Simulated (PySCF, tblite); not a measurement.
Species: C3H9O2P.
SMILES with atom numbers: `[CH3:1][O:2][CH2:3][P@H:4]([CH3:5])=[O:6]` (hydrogens: H7, H8, H9 on C1; H10, H11 on C3; H12 on P4; H13, H14, H15 on C5)

Structure optimised with GFN2-xTB, isolated species.

Entries marked ? are missing. Bonds in one row agree within 0.01 Å.

| coordinate | value |
| --- | --- |
| C1–O2 | 1.405 Å |
| O2–C3 | ? |
| C3–P4 | ? |
| P4–C5 | 1.827 Å |
| P4=O6 | ? |
| C1–H7 | 1.088 Å |
| C1–H8, C1–H9 | 1.098 Å |
| C3–H10 | 1.102 Å |
| C3–H11 | 1.096 Å |
| P4–H12 | 1.399 Å |
| C5–H13, C5–H14, C5–H15 | 1.088 Å |
| C1–O2–C3 | 112.9° |
| O2–C3–P4 | ? |
| C3–P4–C5 | ? |
| C3–P4–O6 | ? |
| C5–P4–O6 | 114.6° |

Task: Fill in the missing values.

Result: 
- O2–C3 = 1.392 Å, drawn single (ether oxygen to sp3 carbon bound to oxygen); 0.03 Å below the sum of covalent radii, 1.42 Å.
- C3–P4 = 1.859 Å, drawn single (sp3 carbon bound to oxygen to phosphoryl phosphorus); 0.03 Å above the sum of covalent radii, 1.83 Å.
- P4=O6 = 1.462 Å, drawn double (phosphoryl phosphorus to phosphoryl oxygen); 0.27 Å below the sum of covalent radii, 1.73 Å.
- O2–C3–P4 = 113.0°, at the sp3 carbon bound to oxygen; the outer atoms are 2.723 Å apart.
- C3–P4–C5 = 104.3°, at the phosphoryl phosphorus; the outer atoms are 2.910 Å apart.
- C3–P4–O6 = 115.5°, at the phosphoryl phosphorus; the outer atoms are 2.816 Å apart.

Radii are Cordero's, carbon taken as 0.76, 0.73 or 0.69 Å for four, three, and two or fewer neighbours.

Its GFN2-xTB frequencies are all real (lowest 83 cm⁻¹). The numbers are those of one conformer (C1–O2–C3–P4 58°, O2–C3–P4–C5 167°). 3 starts were optimised and ended at 0.00, 0.23 and 1.55 kcal/mol (GFN2-xTB); the lowest of these is shown.

The numbers are calculated, not measured.

One of the runs behind this, the PBE0/pcSseg-1 NMR shielding run (15 atoms in its input), took 49 s of wall time on one thread (processor not recorded).
